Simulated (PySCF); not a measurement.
The numbers are results of TPSSh-D3(BJ)/def2-TZVP // CAM-B3LYP-D3(BJ)/def2-TZVP (PySCF), not measurements. All species are isolated molecules in the gas phase. One relaxed conformer stands for a flexible species; it need not be the lowest. Delta-SCF ions had no search for a lower state. Excitations are Tamm–Dancoff values on a coarser integration grid. The basis has no diffuse functions, so Rydberg states are missing or too high.

Reference species (SMILES): `C=CCC` (C–C–C–C torsion 120°) (neutral, multiplicity 1).

T1 excitation (TDA): 4.52 eV
vertical ionisation energy (Delta-SCF): 9.52 eV
HOMO: -6.72 eV
brightest of the four lowest singlets (TDA): 7.92 eV

Changed species: `C=C(C)C`.

Question: Give the shifts of the T1 excitation (TDA), vertical ionisation energy (Delta-SCF), HOMO and brightest of the four lowest singlets (TDA).

Answer: the T1 excitation (TDA) decreases by 0.06 eV, to 4.46 eV; the vertical ionisation energy (Delta-SCF) drops by 0.36 eV, to 9.16 eV; the HOMO rises by 0.30 eV, to -6.42 eV; the brightest of the four lowest singlets (TDA) decreases by 0.16 eV, to 7.76 eV.
